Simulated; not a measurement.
fcc Sr

Level of theory: LC-ωPBE (PAW).

Numerical settings: plane-wave cutoff 500 eV, 10×10×10 k mesh, Fermi–Dirac smearing 0.1 eV, scalar-relativistic PAW data made under PBE.

Cell: relaxed with r²SCAN: a = b = c = 6.1043 Å, α = β = γ = 90.00°.

```json
{
 "band_gap": "1.68 eV (on the SCF k mesh)"
}
```

Note: hybrids on metals are sensitive to the k mesh and can open a false gap.

Spin–orbit coupling is not included.

The computed numbers hold no vibrational or temperature effects.

The program is an electronic-structure code.
